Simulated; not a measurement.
**Molecular dynamics of BCl₂H**

input.yaml

```yaml
crystal:
  periodic: [false, false, false]
  atoms:
    - { symbol: B, position_ang: [-0.029697, 0.0, 0.017135] }
    - { symbol: Cl, position_ang: [-0.022175, 0.0, 1.761686] }
    - { symbol: H, position_ang: [1.008343, 0.0, -0.582184] }
    - { symbol: Cl, position_ang: [-1.536771, 0.0, -0.861638] }
basis:
  gaussian: { orbitals: def2-SVP }
hamiltonian:
  xc: r2scan
  dispersion: d4
md:
  timestep: 0.5
  n_steps: 250
  ensemble: nve
  temperature: 1000.0
  initial_velocities: maxwell_boltzmann
  seed: 941246
```

Launched with:

```bash
$ dft run input.yaml --threads 1 --pin off --max-ram 2048MiB --backend cpu --events-out ev --progress --plain --runs-dir out
```

It starts from a relaxed structure.

Output, in part (one step line in 5, the closing report, with atoms numbered from 0):

```
md step     0: t =     0.00 fs  T =  1000.0 K  F+E_penalty+E_count = -25729.50434076 eV  E_kin = 0.258520 eV  conserved = -25729.24582076 eV  (25 SCF iters)
md step     5: t =     2.50 fs  T =   411.8 K  F+E_penalty+E_count = -25729.35021647 eV  E_kin = 0.106455 eV  conserved = -25729.24376133 eV  (29 SCF iters)
md step    10: t =     5.00 fs  T =   352.7 K  F+E_penalty+E_count = -25729.33501950 eV  E_kin = 0.091175 eV  conserved = -25729.24384487 eV  (30 SCF iters)
md step    15: t =     7.50 fs  T =   704.4 K  F+E_penalty+E_count = -25729.42797110 eV  E_kin = 0.182104 eV  conserved = -25729.24586723 eV  (29 SCF iters)
md step    20: t =    10.00 fs  T =    56.3 K  F+E_penalty+E_count = -25729.25718521 eV  E_kin = 0.014557 eV  conserved = -25729.24262830 eV  (29 SCF iters)
md step    25: t =    12.50 fs  T =   759.2 K  F+E_penalty+E_count = -25729.44218586 eV  E_kin = 0.196272 eV  conserved = -25729.24591384 eV  (29 SCF iters)
md step    30: t =    15.00 fs  T =   343.8 K  F+E_penalty+E_count = -25729.33269374 eV  E_kin = 0.088872 eV  conserved = -25729.24382213 eV  (29 SCF iters)
md step    35: t =    17.50 fs  T =   369.2 K  F+E_penalty+E_count = -25729.33923320 eV  E_kin = 0.095450 eV  conserved = -25729.24378369 eV  (25 SCF iters)
md step    40: t =    20.00 fs  T =   888.8 K  F+E_penalty+E_count = -25729.47566275 eV  E_kin = 0.229785 eV  conserved = -25729.24587756 eV  (27 SCF iters)
md step    45: t =    22.50 fs  T =   240.4 K  F+E_penalty+E_count = -25729.30489057 eV  E_kin = 0.062142 eV  conserved = -25729.24274854 eV  (28 SCF iters)
md step    50: t =    25.00 fs  T =   769.4 K  F+E_penalty+E_count = -25729.44474064 eV  E_kin = 0.198913 eV  conserved = -25729.24582760 eV  (28 SCF iters)
md step    55: t =    27.50 fs  T =   323.4 K  F+E_penalty+E_count = -25729.32746881 eV  E_kin = 0.083610 eV  conserved = -25729.24385860 eV  (28 SCF iters)
md step    60: t =    30.00 fs  T =   269.7 K  F+E_penalty+E_count = -25729.31344100 eV  E_kin = 0.069720 eV  conserved = -25729.24372062 eV  (30 SCF iters)
md step    65: t =    32.50 fs  T =   793.4 K  F+E_penalty+E_count = -25729.45091524 eV  E_kin = 0.205114 eV  conserved = -25729.24580136 eV  (28 SCF iters)
md step    70: t =    35.00 fs  T =   166.5 K  F+E_penalty+E_count = -25729.28587487 eV  E_kin = 0.043039 eV  conserved = -25729.24283585 eV  (28 SCF iters)
md step    75: t =    37.50 fs  T =   687.2 K  F+E_penalty+E_count = -25729.42341852 eV  E_kin = 0.177664 eV  conserved = -25729.24575431 eV  (27 SCF iters)
md step    80: t =    40.00 fs  T =   345.7 K  F+E_penalty+E_count = -25729.33327219 eV  E_kin = 0.089362 eV  conserved = -25729.24390999 eV  (28 SCF iters)
md step    85: t =    42.50 fs  T =   337.4 K  F+E_penalty+E_count = -25729.33092178 eV  E_kin = 0.087231 eV  conserved = -25729.24369037 eV  (29 SCF iters)
md step    90: t =    45.00 fs  T =   954.4 K  F+E_penalty+E_count = -25729.49242298 eV  E_kin = 0.246737 eV  conserved = -25729.24568635 eV  (25 SCF iters)
md step    95: t =    47.50 fs  T =   423.8 K  F+E_penalty+E_count = -25729.35267004 eV  E_kin = 0.109557 eV  conserved = -25729.24311275 eV  (29 SCF iters)
md step   100: t =    50.00 fs  T =   725.1 K  F+E_penalty+E_count = -25729.43301089 eV  E_kin = 0.187441 eV  conserved = -25729.24556977 eV  (29 SCF iters)
md step   105: t =    52.50 fs  T =   255.5 K  F+E_penalty+E_count = -25729.30994102 eV  E_kin = 0.066050 eV  conserved = -25729.24389087 eV  (28 SCF iters)
md step   110: t =    55.00 fs  T =   137.5 K  F+E_penalty+E_count = -25729.27914773 eV  E_kin = 0.035534 eV  conserved = -25729.24361405 eV  (29 SCF iters)
md step   115: t =    57.50 fs  T =   724.4 K  F+E_penalty+E_count = -25729.43277198 eV  E_kin = 0.187260 eV  conserved = -25729.24551232 eV  (28 SCF iters)
md step   120: t =    60.00 fs  T =   393.0 K  F+E_penalty+E_count = -25729.34466763 eV  E_kin = 0.101603 eV  conserved = -25729.24306475 eV  (28 SCF iters)
md step   125: t =    62.50 fs  T =   932.7 K  F+E_penalty+E_count = -25729.48685030 eV  E_kin = 0.241110 eV  conserved = -25729.24574073 eV  (27 SCF iters)
md step   130: t =    65.00 fs  T =   476.0 K  F+E_penalty+E_count = -25729.36703142 eV  E_kin = 0.123049 eV  conserved = -25729.24398203 eV  (27 SCF iters)
md step   135: t =    67.50 fs  T =   261.0 K  F+E_penalty+E_count = -25729.31112487 eV  E_kin = 0.067483 eV  conserved = -25729.24364177 eV  (29 SCF iters)
md step   140: t =    70.00 fs  T =   729.7 K  F+E_penalty+E_count = -25729.43426539 eV  E_kin = 0.188645 eV  conserved = -25729.24562058 eV  (27 SCF iters)
md step   145: t =    72.50 fs  T =   185.6 K  F+E_penalty+E_count = -25729.29091523 eV  E_kin = 0.047991 eV  conserved = -25729.24292455 eV  (25 SCF iters)
md step   150: t =    75.00 fs  T =   747.1 K  F+E_penalty+E_count = -25729.43893283 eV  E_kin = 0.193129 eV  conserved = -25729.24580361 eV  (27 SCF iters)
md step   155: t =    77.50 fs  T =   398.6 K  F+E_penalty+E_count = -25729.34708426 eV  E_kin = 0.103036 eV  conserved = -25729.24404820 eV  (29 SCF iters)
md step   160: t =    80.00 fs  T =   204.4 K  F+E_penalty+E_count = -25729.29644452 eV  E_kin = 0.052852 eV  conserved = -25729.24359226 eV  (30 SCF iters)
md step   165: t =    82.50 fs  T =   765.1 K  F+E_penalty+E_count = -25729.44340062 eV  E_kin = 0.197800 eV  conserved = -25729.24560063 eV  (27 SCF iters)
md step   170: t =    85.00 fs  T =   261.4 K  F+E_penalty+E_count = -25729.31061067 eV  E_kin = 0.067589 eV  conserved = -25729.24302150 eV  (27 SCF iters)
md step   175: t =    87.50 fs  T =   816.1 K  F+E_penalty+E_count = -25729.45677158 eV  E_kin = 0.210966 eV  conserved = -25729.24580557 eV  (27 SCF iters)
md step   180: t =    90.00 fs  T =   520.0 K  F+E_penalty+E_count = -25729.37860479 eV  E_kin = 0.134438 eV  conserved = -25729.24416700 eV  (27 SCF iters)
md step   185: t =    92.50 fs  T =   235.8 K  F+E_penalty+E_count = -25729.30451867 eV  E_kin = 0.060953 eV  conserved = -25729.24356572 eV  (29 SCF iters)
md step   190: t =    95.00 fs  T =   755.4 K  F+E_penalty+E_count = -25729.44086192 eV  E_kin = 0.195285 eV  conserved = -25729.24557661 eV  (28 SCF iters)
md step   195: t =    97.50 fs  T =   138.9 K  F+E_penalty+E_count = -25729.27915391 eV  E_kin = 0.035911 eV  conserved = -25729.24324242 eV  (29 SCF iters)
md step   200: t =   100.00 fs  T =   572.5 K  F+E_penalty+E_count = -25729.39360391 eV  E_kin = 0.148002 eV  conserved = -25729.24560200 eV  (26 SCF iters)
md step   205: t =   102.50 fs  T =   486.0 K  F+E_penalty+E_count = -25729.36992661 eV  E_kin = 0.125630 eV  conserved = -25729.24429652 eV  (29 SCF iters)
md step   210: t =   105.00 fs  T =   274.0 K  F+E_penalty+E_count = -25729.31436764 eV  E_kin = 0.070845 eV  conserved = -25729.24352296 eV  (29 SCF iters)
md step   215: t =   107.50 fs  T =   933.0 K  F+E_penalty+E_count = -25729.48659695 eV  E_kin = 0.241203 eV  conserved = -25729.24539440 eV  (27 SCF iters)
md step   220: t =   110.00 fs  T =   505.9 K  F+E_penalty+E_count = -25729.37455102 eV  E_kin = 0.130788 eV  conserved = -25729.24376306 eV  (27 SCF iters)
md step   225: t =   112.50 fs  T =   623.2 K  F+E_penalty+E_count = -25729.40633974 eV  E_kin = 0.161105 eV  conserved = -25729.24523446 eV  (27 SCF iters)
md step   230: t =   115.00 fs  T =   420.4 K  F+E_penalty+E_count = -25729.35300551 eV  E_kin = 0.108693 eV  conserved = -25729.24431214 eV  (29 SCF iters)
md step   235: t =   117.50 fs  T =    99.4 K  F+E_penalty+E_count = -25729.26916053 eV  E_kin = 0.025709 eV  conserved = -25729.24345201 eV  (22 SCF iters)
md step   240: t =   120.00 fs  T =   718.5 K  F+E_penalty+E_count = -25729.43096007 eV  E_kin = 0.185749 eV  conserved = -25729.24521085 eV  (28 SCF iters)
md step   245: t =   122.50 fs  T =   458.1 K  F+E_penalty+E_count = -25729.36218035 eV  E_kin = 0.118419 eV  conserved = -25729.24376091 eV  (27 SCF iters)
md step   250: t =   125.00 fs  T =   726.0 K  F+E_penalty+E_count = -25729.43296662 eV  E_kin = 0.187678 eV  conserved = -25729.24528880 eV  (25 SCF iters)
Total energy: -25729.43297269 eV, -945.5392217102 hartree
Atom 0 at    -0.014540    -0.015160     0.024763 Å, force    -1.456118     0.317196     0.114475 eV/Å
Atom 1 at    -0.032270     0.000598     1.746246 Å, force     0.182779    -0.119232     0.505488 eV/Å
Atom 2 at     0.929899     0.081726    -0.616402 Å, force     1.444061    -0.065892    -0.566212 eV/Å
Atom 3 at    -1.529067     0.001701    -0.847551 Å, force    -0.170722    -0.132073    -0.053751 eV/Å
Dipole moment:     0.099762    -0.012656    -0.010125 e Å
```

All steps were run. The conserved energy stayed within 0.8 meV per atom of its start (net change 0.13 meV per atom), so the integration is sound. Over the second half the temperature averaged 0.50 of the 1000 K drawn at the start: a run that starts near a minimum puts about half its kinetic energy into the potential. A run of 0.12 ps of so small a system gives no equilibrium averages.

The same pairs are bonded in the first frame and the last. Pairs count as bonded within 1.25 times the sum of covalent radii (0.12 Å more for H–H).

Last frame:

```xyz
4
Properties=species:S:1:pos:R:3
B -0.015 -0.015 0.025
Cl -0.032 0.001 1.746
H 0.930 0.082 -0.616
Cl -1.529 0.002 -0.848
```

The run took 9.1 min on 1 thread of Arm Neoverse V2, with other jobs on the host, peak memory 0.1 GiB.
